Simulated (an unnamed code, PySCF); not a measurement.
Gas-phase reaction in SMILES: Cl[C](Cl)Cl → Cl[C-](Cl)Cl (an electron is taken up)
Structures are relaxed separately at B3LYP-D3(BJ)/def2-TZVP in the unnamed code.
Geometry of the first species:
SMILES: Cl[C](Cl)Cl
```xyz
4

C     -0.0036     0.0008     0.2630
Cl    -0.0098     1.6900    -0.0363
Cl     1.4691    -0.8362    -0.0083
Cl    -1.4580    -0.8541    -0.0482
```
Charge 0, spin multiplicity 2.

Property: adiabatic electron affinity (electronic energy difference), positive where the reaction releases energy, in eV. Cores are frozen in the correlated levels unless marked. Open shells are spin-unrestricted. Spin-orbit coupling is left out. No relativistic terms. Anions need diffuse functions: aug- sets have them; def2-D sets add few; the other sets have none. CBS(X,Y): correlation extrapolated as X^-3; Hartree-Fock from the larger set. The bracket is a focal-point correction in the basis named.

RI-MP2/CBS(aug-cc-pV(T+d)Z,aug-cc-pV(Q+d)Z)+[CCSD(T)-MP2]/aug-cc-pV(D+d)Z (unnamed code) gives 2.07 eV.

Q: Another calculation gave 1.53 eV. Which level was it?
(A) LC-wPBE/def2-TZVPD (unnamed code)
(B) HF/def2-TZVPD (PySCF)
(C) revPBE/def2-TZVPD (unnamed code)
(D) r2SCANh/def2-TZVPD (unnamed code)

A: A, LC-wPBE/def2-TZVPD (unnamed code). The others give 1.78 (r2SCANh), 0.67 (HF), 1.96 (revPBE) eV.
